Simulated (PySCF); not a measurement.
Ranking problems on computed properties.

All species are isolated and taken at one optimised geometry, non-relativistic unless stated; the electronic structure was computed with PySCF and density fitting.

Dipoles, sizes and rotational constants follow the conformer. The torsions of the flexible species, by atom-mapped SMILES:
- `[O:1]=[CH:2][c:3]1[cH:4][cH:5][s:6][c:7]1[S:8](=[O:9])(=[O:10])[Cl:11]`: O1–C2–C3–C4 -3°, S6–C7–S8–O9 -152°
- `[CH3:1][CH2:2][CH:3]1[CH2:4][SiH2:5][CH2:6]1`: C1–C2–C3–C4 177°
- `[F:1][c:2]1[cH:3][n:4][cH:5][n:6]1[SiH2:7][NH:8][SiH3:9]`: C5–N6–Si7–N8 99°, N6–Si7–N8–Si9 17°
- `[O:1]=[S@@:2]([O-:3])[CH:4]([F:5])[F:6]`: O1–S2–C4–F5 -178°
- `[F:1][C:2]1=[CH:3][P@:4]1(=[S:5])[c:6]1[cH:7][cH:8][cH:9][s:10]1`: C3–P4–C6–C7 159°
- `[CH3:1][C:2]1=[C:3]([CH:4]([Cl:5])[Cl:6])[C@@H:7]2[CH:8]=[C:9]([F:10])[C@H:11]12`: C2–C3–C4–Cl5 -115°
- `[CH3:1][CH2:2][N:3]([CH2:4][CH3:5])[CH2:6][CH3:7]`: C1–C2–N3–C4 62°, C2–N3–C4–C5 151°, C2–N3–C6–C7 -109°

The conformers of `CN[Si@H](C[SiH2]N)[SiH2]N` and `C#C[Si@@H]1C[SiH2]C[Si@@H](C#N)C1` aren't listed.

(1) Rank by dipole moment, highest first (PBE0/pcSseg-1 at GFN2-xTB geometries).
A. `CC(C)(C)C`
B. `C#CC=C`
C. `O=CC1=C(S(=O)(=O)Cl)SC=C1`
D. `CCC1C[SiH2]C1`
E. `N([SiH3])[SiH2]n1cncc1F`

(2) By how much do the two ends of that ranking differ?

(3) Rank by smallest rotational constant, lowest first (GFN2-xTB).
A. `O=[S@@]([O-])C(F)F`
B. `C#CC=C`
C. `CCC1C[SiH2]C1`
D. `FC1=CN=CN1[SiH2]N[SiH3]`

(4) Rank by HOMO energy, highest first (PBE0/pcSseg-1 at GFN2-xTB geometries).
A. `O=Cc1ccsc1S(=O)(=O)Cl`
B. `Fc1cncn1[SiH2]N[SiH3]`
C. `CN[Si@H](C[SiH2]N)[SiH2]N`
D. `CCC1C[SiH2]C1`
E. `FC1=C[P@]1(=S)c1cccs1`
F. `CC1=C(C(Cl)Cl)[C@@H]2C=C(F)[C@H]12`
G. `CC(C)(C)C`

(5) By how much do the two ends of that ranking differ?

(6) Rank by HOMO–LUMO gap, lowest first (PBE0/pcSseg-1 at GFN2-xTB geometries).
A. `CC1=C(C(Cl)Cl)[C@@H]2C=C(F)[C@H]12`
B. `C(C)N(CC)CC`
C. `C#C[Si@@H]1C[SiH2]C[Si@@H](C#N)C1`
D. `FC1=C[P@]1(=S)c1cccs1`
E. `C1[SiH2]CC1CC`
F. `O=S(Cl)(=O)c1sccc1C=O`
G. `CN[Si@H](C[SiH2]N)[SiH2]N`
H. `CC(C)(C)C`

## Answers

(1) C (4.28 D), E (3.90 D), B (0.43 D), D (0.27 D), A (0.00 D).

(2) By 4.28 D, between `O=Cc1ccsc1S(=O)(=O)Cl` and `CC(C)(C)C`.

(3) D (0.814 GHz), C (1.400 GHz), A (1.663 GHz), B (4.423 GHz).

(4) C (-6.59 eV), B (-6.70 eV), E (-7.01 eV), F (-7.12 eV), D (-7.83 eV), A (-8.10 eV), G (-9.00 eV).

(5) By 2.41 eV, between `CN[Si@H](C[SiH2]N)[SiH2]N` and `CC(C)(C)C`.

(6) F (5.03 eV), D (5.20 eV), A (6.20 eV), G (6.67 eV), B (7.18 eV), C (7.77 eV), E (8.35 eV), H (10.32 eV).

Timing: 11 timed runs behind this (PBE0/pcSseg-1 NMR shielding; inputs of 7 to 23 atoms) took 3.2 s to 1.9 min of wall time each (median 45 s), on one thread of various Arm Neoverse and Intel Xeon processors (where recorded). Some hosts were shared, so the times are rough.
